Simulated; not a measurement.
**How the work function of the (111) face of bcc Ta moves with the method**

No measured value is used here.

| level (code) | value (eV) |
|---|---|
| LDA | 4.18 |
| PBEsol | 3.96 |
| r²SCAN | … |
| HSE06 | 3.87 |

Task: Some entries are withheld; supply them.

Result: 
- r²SCAN, value (eV): 3.85

Density-functional levels without +SOC have no spin–orbit coupling. Computed faces are unreconstructed. HSE06: exact exchange on metals is sensitive to the k mesh and can open a false gap. HSE06: the run warned that the count of filled bands differs between k points. Values are at the level's own relaxed cell; HSE06 at the r²SCAN cell. The HSE06 slab has 12 atomic layers and the others 18, so small differences between HSE06 and the rest may come from slab thickness. The program's density-functional and Hartree–Fock values are scalar-relativistic unless marked +SOC, with PAW data made under PBE.
